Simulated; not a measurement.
Chalcopyrite CdSnAs2 was calculated with r²SCAN (plane waves, PAW).

Run with plane-wave cutoff 560 eV, 8×8×8 k mesh, Fermi–Dirac smearing 0.01 eV, scalar-relativistic PAW data made under PBE.

Results at a series of volumes:

```
V (Å³/atom)  E − E_lowest (meV/atom)  P (GPa)
-----------  -----------------------  -------
27.232                          8.43    2.472
27.800                          2.03    1.166
28.367                          0.00    0.002
28.934                          1.88   -1.043
29.502                          7.26   -1.976
```

Task: Estimate the bulk modulus from the pressures at 27.800 and 28.934 Å³/atom, and compare it with a fit to all energies.

Result: B = −V dP/dV. Between V = 27.800 and 28.934 Å³/atom, dP/dV = (-1.043 − (1.166))/(28.934 − 27.800) = -1.95 GPa per Å³/atom; at the midpoint 28.367 Å³/atom this gives B ≈ 55.3 GPa. The third-order Birch–Murnaghan fit gives V0 = 28.368 Å³/atom, B0 = 55.1 GPa, B′ = 4.5, which lies within 1 % of that estimate.

Shape and atoms are relaxed at each volume.

Note: the relaxation could not lower the start's symmetry, so the cell can be a saddle point above a distorted one; this level leaves the solid without a gap, although one is measured.

Spin–orbit coupling is not included.

Static lattice: no zero-point or thermal effects.
